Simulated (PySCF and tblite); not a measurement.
C₄H₁₁N, numbered as in [CH3:1][CH2:2][CH2:3][CH2:4][NH2:5].

Geometries PBE0-D3(BJ)/def2-SVP; weights from PBE0-D3(BJ)/def2-TZVP (IEF-PCM, chloroform) energies and GFN2-xTB thermal corrections, with symmetry numbers and mirror pairs. Conformers within 3 kcal/mol (GFN2-xTB free energy) were kept, 8 at most. GIAO shieldings: wB97X-D/pcSseg-1 (IEF-PCM, chloroform). Shifts are against TMS (¹H), TMS (¹³C), NH3 (¹⁵N) at the same level. Programs: PySCF with density fitting and tblite.

Torsions listed: C1–C2–C3–C4, C2–C3–C4–N5, C3–C4–N5–H5. Of a mirror pair one member is shown.

```tsv
conformer	shape	symmetry	E(GFN2) kcal/mol	E(DFT) kcal/mol
1	180°, 177°, 65°	C1 (pair)	1.12	0.36
2	179°, -61°, 63°	C1 (pair)	0.29	0.19
3	180°, 180°, 58°	Cs	0.00	0.00
4	-177°, -63°, -172°	C1 (pair)	1.60	0.55
5	176°, -62°, 175°	C1 (pair)	1.06	0.77
```

Not shown: 3 more, 22.4 % in all.

Question: How much do the weights at 298.15 K and the averaged shift of C2 depend on how the conformers are weighted?

Answer: 
| weighting | 1 (%) | 2 (%) | 3 (%) | 4 (%) | 5 (%) | δ (ppm) | rms dipole (D) |
| --- | --- | --- | --- | --- | --- | --- | --- |
| DFT energy with thermal terms, symmetry and mirror images (full scheme) | 22 | 18 | 15 | 14 | 9 | 22.5 | 1.60 |
| DFT energy with symmetry and mirror images | 16 | 22 | 15 | 12 | 8 | 22.2 | 1.60 |
| bare DFT energy | 14 | 19 | 26 | 10 | 7 | 22.4 | 1.60 |
| GFN2-xTB energy with symmetry and mirror images | 7 | 27 | 22 | 3 | 7 | 22.1 | 1.62 |
| GFN2-xTB free energy | 10 | 25 | 24 | 4 | 9 | 22.3 | 1.62 |
| leading conformer alone | 100 | 0 | 0 | 0 | 0 | 23.7 | 1.57 |
| equal weights | 12 | 12 | 12 | 12 | 12 | 22.2 | 1.61 |
| full scheme, search stopped after three starts | 0 | 0 | 52 | 48 | 0 | 23.0 | 1.59 |

The largest departure from the full scheme, 1.2 ppm, comes with: leading conformer alone.

For its torsions the set is small; conformers may be missing.


¹⁵N shifts are against a computed isolated NH3 molecule, about 20 ppm from the liquid.

Timing: the run behind this (16 atoms in its input) took 7.9 min on one thread of Arm Neoverse V1. The host was shared with other jobs.
